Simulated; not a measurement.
Input for the program: R-CCSD(T)/aug-cc-pVDZ on H2O (SMILES O) with ghost functions.

Input:
```yaml
crystal:
  periodic: [false, false, false]
  atoms:
    - {symbol: O, position_ang: [0.29613357, -0.40781588, -0.45556961]}
    - {symbol: H, position_ang: [0.14804266, -0.30083152, 0.49153528]}
    - {symbol: H, position_ang: [0.36417934, 0.48595779, -0.80543527]}
basis:
  gaussian:
    orbitals: aug-cc-pVDZ
    ghost_atoms:
      - {symbol: C, position_ang: [-0.04134313, -0.09566330, 2.79912742]}
      - {symbol: O, position_ang: [-0.09138423, -0.09449457, 3.92104269]}
magnetization: {spin_polarized: false}
correlation: {method: ccsd_t, electrons: outside_noble_gas}
scf: {lower_state_search: off}
```

The head of its log:

```
WARN dft: RAYON_NUM_THREADS=2 ignored (pool sized by the plan → 2); use --threads N
Functional definition: HF
these checks for a lower state are left out or cut short: stability, starts, cluster_reference, orbital_swaps, neighbouring_geometries, increment
integrals: 0.07 GiB planned
641 factors; integrals over basis functions are off by at most 1.1e-3 eV
mean field: 0.10 GiB planned
mean field evaluation 1: about -2067.3150 eV, gradient 3.3e1 eV
mean field evaluation 2: about -2067.3145 eV, gradient 3.3e1 eV
mean field evaluation 4: about -2069.1760 eV, gradient 1.5e0 eV
mean field evaluation 8: about -2069.1838 eV, gradient 5.9e-4 eV
mean field -2069.18377602 eV, -76.0411012255 hartree, gradient 2.0e-6 eV, S^2 0.000000; 0 other end points of the search recorded, 0 dependent functions left out
1 core orbitals not correlated
reference -2069.18377602 eV, -76.0411012255 hartree; 4, 4 occupied and 82, 82 virtual orbitals, 641 factors
```

Task: What total energy does the run end on?

Result: -76.2743 hartree (reference determinant -76.0411, T1 diagnostic 0.012).
